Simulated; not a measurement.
**H2O3 (trioxidane) at HF/cc-pVTZ**

What is the energy change on altering one bond length of H2O3 (trioxidane) at HF/cc-pVTZ? 

The calculation is run with an electronic-structure code.

## 1. The structure to begin with

The species is H2O3 (5 atoms), meant as a singlet with charge 0. SMILES: `OOO`. The coordinates come from a PBE0-D4/def2-TZVP relaxation. This is a higher conformer, about 11 kJ/mol above the lowest found by a separate search.

Bond lengths: O1–O2 1.403 Å, O2–O3 1.403 Å, O1–H4 0.968 Å, O3–H5 0.968 Å. Angles: O1–O2–O3 108.0°, O2–O1–H4 102.8°, O2–O3–H5 102.8°.

## 2. The energy at HF/cc-pVTZ

input.yaml

```yaml
crystal:
  periodic: [false, false, false]
  atoms:
    - {symbol: O, position_ang: [-0.968320, -0.699970, -0.146130]}
    - {symbol: O, position_ang: [-0.133650, -0.043580, 0.770240]}
    - {symbol: O, position_ang: [1.173090, -0.066850, 0.261080]}
    - {symbol: H, position_ang: [-1.310410, 0.028200, -0.685190]}
    - {symbol: H, position_ang: [1.239280, 0.782200, -0.199990]}
basis:
  gaussian:
    orbitals: cc-pVTZ
hamiltonian:
  xc: hf
accuracy: high
output: {orbitals: {seedname: orbitals}}
```

On the command line:

```
dft run input.yaml --threads 1 --pin off --max-ram 3480MiB --events-out events.jsonl --progress --plain --runs-dir runs
```

The log of the run:

```text
Warning: RAYON_NUM_THREADS=1 ignored (pool sized by the plan → 1); use --threads N
Functional definition: HF
  name "HF"
  exchange = exact_x
  correlation = 0
2102 factors; integrals over basis functions are off by at most 3.0e-9 eV
mean field evaluation 1: about -6137.8861 eV, gradient 3.2e1 eV
mean field evaluation 2: about -6137.9023 eV, gradient 3.2e1 eV
mean field evaluation 4: about -6139.6826 eV, gradient 4.1e0 eV
mean field evaluation 8: about -6139.7299 eV, gradient 1.5e-1 eV
mean field evaluation 16: about -6139.7300 eV, gradient 2.9e-8 eV
mean field -6139.72997126 eV, -225.6309147853 hartree, gradient 2.9e-8 eV, S^2 0.000000; 0 other end points of the search recorded, 0 dependent functions left out
reference -6139.72997126 eV, -225.6309147853 hartree; 13, 13 occupied and 105, 105 virtual orbitals, 2102 factors
Total energy: -6139.72997126 eV, -225.6309147853 hartree
```

Wall time 4.2 s (1 thread of Arm Neoverse V1, shared host); peak memory 0.3 GiB.

## 3. The distorted shape, same level

job.yaml

```yaml
crystal:
  periodic: [false, false, false]
  atoms:
    - {symbol: O, position_ang: [-1.021274, -1.379236, 0.222740]}
    - {symbol: O, position_ang: [-0.186604, -0.722846, 1.139110]}
    - {symbol: O, position_ang: [1.120136, -0.746116, 0.629950]}
    - {symbol: H, position_ang: [-1.363364, -0.651066, -0.316320]}
    - {symbol: H, position_ang: [1.239280, 0.782200, -0.199990]}
basis:
  gaussian: {orbitals: cc-pVTZ}
accuracy: high
hamiltonian: {xc: hf}
output: {orbitals: {seedname: orbitals}}
```

On the command line:

```
dft run job.yaml --threads 1 --pin off --max-ram 3480MiB --events-out events.jsonl --progress --plain --runs-dir runs
```

The log of the run:

```text
Warning: RAYON_NUM_THREADS=1 ignored (pool sized by the plan → 1); use --threads N
Functional definition: HF
  name "HF"
  exchange = exact_x
  correlation = 0
2082 factors; integrals over basis functions are off by at most 3.1e-9 eV
mean field evaluation 1: about -6132.5406 eV, gradient 3.2e1 eV
mean field evaluation 2: about -6132.5599 eV, gradient 3.2e1 eV
mean field evaluation 4: about -6134.9734 eV, gradient 4.7e0 eV
mean field evaluation 8: about -6135.0825 eV, gradient 3.9e-1 eV
mean field evaluation 16: about -6135.0834 eV, gradient 1.7e-8 eV
mean field -6135.08340814 eV, -225.4601567403 hartree, gradient 1.7e-8 eV, S^2 0.000000; 0 other end points of the search recorded, 0 dependent functions left out
reference -6135.08340814 eV, -225.4601567403 hartree; 13, 13 occupied and 105, 105 virtual orbitals, 2082 factors
Total energy: -6135.08340814 eV, -225.4601567403 hartree
```

It took 4.2 s on 1 thread of Arm Neoverse V1, shared host; peak memory 0.3 GiB.

## 4. Results

Level: HF/cc-pVTZ.

| quantity | value |
| --- | --- |
| first shape: total energy | -225.63091 Eh |
| first shape: HOMO energy | -13.44 eV |
| first shape: LUMO energy | 3.43 eV |
| first shape: HOMO–LUMO gap | 16.87 eV |
| distorted shape: total energy | -225.46016 Eh |
| distorted shape: HOMO energy | -11.73 eV |
| distorted shape: LUMO energy | -0.35 eV |
| distorted shape: HOMO–LUMO gap | 11.38 eV |
| energy change with the O3–H5 bond stretched from 0.968 to 1.743 Å | 4.647 eV |

In words: With the O3–H5 bond stretched from 0.968 to 1.743 Å the energy rises by 4.65 eV (107 kcal/mol). The first shape isn't relaxed at this level, so the change isn't measured from a minimum. A restricted reference can't describe the breaking bond well at this length.
